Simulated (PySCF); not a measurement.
Symmetry of computed structures. Method used: PySCF, PBE0-D3(BJ)/def2-SVP geometry optimisation, gas phase. The symmetry is that of the one conformer found, every atom within 0.08 Å of its image; none is proved a minimum here. Atoms past krypton carry def2 core potentials.

Q: What symmetry has `[cH:1]1[cH:2][cH:3][o:4][cH:5]1`?

A: C2v; near-oblate asymmetric top; symmetry number 2; 4 operations, which sort the 9 atoms into 5 sets; dipole 0.52 D, along a, the twofold axis; A, B, C = 9545, 9313, 4714 MHz; heavy atoms equivalent by symmetry: C1/C2, C3/C5.

Q: [Ir(CO)6]3+ (`[O+]#[C-]->[Ir+3](<-[C-]#[O+])(<-[C-]#[O+])(<-[C-]#[O+])(<-[C-]#[O+])<-[C-]#[O+]`): symmetry, top, dipole?

A: Oh; spherical top; symmetry number 24; 48 operations, which sort the 13 atoms into 3 sets; dipole about the centre of mass forbidden by symmetry (computed 0.01 D); A, B, C = 598.6, 598.2, 598.1 MHz.

Q: Point group, rotor type and polarity of `[OH:1][CH2:2][c:3]1[cH:4][cH:5][cH:6][s:7]1` with H–O1–C2–C3 52°, O1–C2–C3–C4 77°?

A: C1; asymmetric top; symmetry number 1; this conformer is chiral (no improper operation); dipole 1.36 D.

Q: Point group, rotor type and polarity of `[OH:1][c:2]1[cH:3][cH:4][cH:5][c:6]2[cH:7][cH:8][nH:9][c:10]12` with H–O1–C2–C3 0°?

A: Cs; asymmetric top; symmetry number 1; 2 operations, which sort the 17 atoms into 17 sets; dipole 2.06 D, in the ab plane, which is the mirror; A, B, C = 2211, 1526, 902.7 MHz; heavy atoms equivalent by symmetry: none.

Q: What symmetry has `[CH3:1][O:2][C:3](=[O:4])[CH:5]([F:6])[F:7]` with C1–O2–C3–O4 0°, O2–C3–C5–F6 59°, H–C1–O2–C3 60° (nearest H)?

A: Cs; near-prolate asymmetric top; symmetry number 1; 2 operations, which sort the 11 atoms into 9 sets; dipole 1.49 D, in the ab plane, which is the mirror; heavy atoms equivalent by symmetry: F6/F7.

Q: What symmetry has `[CH:1]#[C:2][C:3]([CH3:4])=[O:5]` with H–C4–C3–C2 58° (nearest H)?

A: Cs; asymmetric top; symmetry number 1; 2 operations, which sort the 9 atoms into 8 sets; dipole 2.95 D, in the ab plane, which is the mirror; heavy atoms equivalent by symmetry: none.

Q: `[OH:1][B:2]([F:3])[F:4]` with H–O1–B2–F3 180° (hydroxydifluoroborane): symmetry, top, dipole?

A: Cs; asymmetric top; symmetry number 1; 2 operations, which sort the 5 atoms into 5 sets; dipole 2.09 D, in the ab plane, which is the mirror; A, B, C = 10391, 10065, 5112 MHz; heavy atoms equivalent by symmetry: none.

Cost: 7 timed runs behind this (PBE0-D3(BJ)/def2-SVP geometry optimisation; inputs of 5 to 17 atoms) took 8.6 s to 9.1 min of wall time each (median 34 s), on one thread of various AMD EPYC and Arm Neoverse processors (where recorded). Some hosts were shared with other jobs.
